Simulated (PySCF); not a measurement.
Which basis set comes closest?

Molecule: SMILES CC(C)C(N)=O, C₄H₉NO.

Mapped SMILES: `[CH3:1][CH:2]([CH3:3])[C:4]([NH2:5])=[O:6]`. Hydrogens are named by the atom that carries them. Ha(N5) is cis to the C=O or C=S heteroatom; Hb(N5) is trans to the C=O or C=S heteroatom.

Geometry PBE0-D3(BJ)/def2-SVP throughout; GIAO in PySCF, gas phase, one conformer, non-relativistic; equivalent atoms averaged; functional PBE0.

Reference values (measured; solution, not stated per compound (mostly CDCl3 or CCl4); Pretsch, Buehlmann, Badertscher, Structure Determination of Organic Compounds, 4th ed. (2009)): δ(C2) = 34.9 ppm, δ(C1/C3) = 19.5 ppm, δ(H(C2)) = 2.44 ppm, δ(H(C1)/H(C3)) = 1.18 ppm. Computed shifts are taken against TMS, calculated as an isolated molecule at each level.

Problem. How do the basis sets STO-3G, 6-31G, 6-31G*, def2-SVP, pcSseg-1, 6-311+G(2d,p), def2-TZVP perform against the reference? Times are CPU seconds on shared hosts with different chips, so compare them loosely.

Solution. 
```
    basis set  functions    C2  C1/C3  H(C2)  H(C1)/H(C3)  mean abs. error C  mean abs. error H  core-s
       STO-3G         39  33.8   22.4   1.41         0.94                2.0               0.64       6
        6-31G         72  35.5   21.1   2.05         1.22                1.1               0.22      12
       6-31G*        102  33.6   20.2   2.03         1.08                1.0               0.26      17
     def2-SVP        129  34.1   20.3   1.74         0.93                0.8               0.47      22
     pcSseg-1        147  36.3   21.4   1.74         1.10                1.6               0.39      16
6-311+G(2d,p)        216  37.0   20.2   2.15         1.05                1.4               0.21      46
    def2-TZVP        240  37.6   21.0   2.16         1.04                2.1               0.21      55
```

For ¹³C the closest is def2-SVP (0.8 ppm, with 6-31G* practically level) and the furthest def2-TZVP (2.1 ppm).

For ¹H the closest is def2-TZVP (0.21 ppm, with 6-311+G(2d,p), 6-31G practically level) and the furthest STO-3G (0.64 ppm). Where a smaller basis beats a larger one, errors probably cancel. One molecule is a small sample, and vibrational and solvent effects are absent from the calculation.

A small basis that lands close on one nucleus may do so by chance; judge by the trend and by all nuclei.

Hardware used for the timed runs behind this: one thread of Arm Neoverse V2 (where recorded). Some machines were shared with other jobs.
